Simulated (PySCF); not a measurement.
**CCSDTQ/STO-6G run of SiF2 (SMILES F[Si]F)**

Aim: the energy change on altering one bond length of SiF2 at CCSDTQ/STO-6G, from 2 runs. 

The results are computed with PySCF 2.14.0.

8 further runs of the same task are left out: 8 set aside as unsound or not needed.

## Step 1: The system as given

The species is SiF2 (3 atoms), meant as a singlet with charge 0. As SMILES, `F[Si]F`. The coordinates come from a PBE0-D4/def2-TZVP relaxation.

Bond lengths: F1–Si2 1.602 Å, Si2–F3 1.602 Å. Angles: F1–Si2–F3 100.6°.

## Step 2: A single-point energy at CCSDTQ/STO-6G

Contents of input.py:

```python
from pyscf import gto, cc

mol = gto.M(
    atom='''
F    0.166300   1.246800   0.229400
Si  -0.594900  -0.046400  -0.330100
F    0.428600  -1.200400   0.100700
''',
    verbose=3,
    spin=0,
    basis='sto-6g',
    max_memory=1860,
)

mf = mol.RHF()
mf.conv_tol = 1e-10
mf.kernel()
if not mf.converged:
    mf = mf.newton().run(mf.mo_coeff, mf.mo_occ)

mycc = cc.CCSDTQ(mf, frozen=7)
mycc.kernel()
e_final = mycc.e_tot
print('E = %.10f Eh' % e_final)
```

Run with:

```sh
$ OMP_NUM_THREADS=1 python input.py
```

Output:

```text
converged SCF energy = -485.819447721926
_make_eris_incore_RCCSDTQ
RCCSDTQ converged
E(RCCSDTQ) = -485.9085614120022   E_corr = -0.08911369007663275
E_corr(same-spin) = -0.0190202997320964
E_corr(oppo-spin) = -0.0700933903445364
E = -485.9085614120 Eh
```

Run time: 5.7 s. Hardware: 1 thread of Intel Xeon 6975P-C (Granite Rapids), shared host; peak memory 0.13 GiB.

## Step 3: The distorted shape, same level

Contents of calc.py:

```python
from pyscf import gto, cc

system = gto.M(
    atom=[
    ('F', (-0.038387, 1.477585, 0.143246)),
    ('Si', (-0.799587, 0.184385, -0.416254)),
    ('F', (0.428600, -1.200400, 0.100700)),
],
    verbose=3,
    spin=0,
    basis='sto-6g',
    max_memory=1860,
)

calc0 = system.RHF()
calc0.conv_tol = 1e-10
calc0.kernel()
if not calc0.converged:
    calc0 = calc0.newton().run(calc0.mo_coeff, calc0.mo_occ)

mycc = cc.CCSDTQ(calc0, frozen=7)
mycc.kernel()
energy = mycc.e_tot
print('E(%s) = %.9f' % ('CCSDTQ', energy))
```

Run with:

```sh
$ OMP_NUM_THREADS=1 python calc.py
```

Output:

```text
converged SCF energy = -485.76666650225
_make_eris_incore_RCCSDTQ
RCCSDTQ converged
E(RCCSDTQ) = -485.8730211533854   E_corr = -0.1063546511357406
E_corr(same-spin) = -0.0194103486857628
E_corr(oppo-spin) = -0.0869443024499778
E(CCSDTQ) = -485.873021153
```

Wall time 8.4 s (1 thread of Intel Xeon 6975P-C (Granite Rapids), shared host); peak memory 0.13 GiB.

## Step 4: Results

At CCSDTQ/STO-6G, 7 core orbitals frozen:

| quantity | value |
| --- | --- |
| first shape: total energy | -485.90856 Eh |
| first shape: dipole moment (Hartree–Fock density) | 1.00 D |
| first shape: HOMO energy (Hartree–Fock orbitals) | -7.00 eV |
| first shape: LUMO energy (Hartree–Fock orbitals) | 6.69 eV |
| first shape: HOMO–LUMO gap (Hartree–Fock orbitals) | 13.69 eV |
| first shape: correlation energy (7 core orbitals frozen) | -89.1 mEh |
| first shape: T1 diagnostic | 0.021 |
| distorted shape: total energy | -485.87302 Eh |
| distorted shape: dipole moment (Hartree–Fock density) | 1.84 D |
| distorted shape: HOMO energy (Hartree–Fock orbitals) | -6.87 eV |
| distorted shape: LUMO energy (Hartree–Fock orbitals) | 5.82 eV |
| distorted shape: HOMO–LUMO gap (Hartree–Fock orbitals) | 12.69 eV |
| distorted shape: correlation energy (7 core orbitals frozen) | -106.4 mEh |
| distorted shape: T1 diagnostic | 0.029 |
| energy change with the Si2–F3 bond stretched from 1.602 to 1.922 Å | 0.967 eV |

In words: With the Si2–F3 bond stretched from 1.602 to 1.922 Å the energy rises by 0.97 eV (22.3 kcal/mol). The first shape isn't relaxed at this level, so the change isn't measured from a minimum. The minimal basis adds a large error of its own. Mulliken charges (distorted shape) of the mean-field density run from -0.36 on F3 to +0.71 on Si2; they depend strongly on the basis.
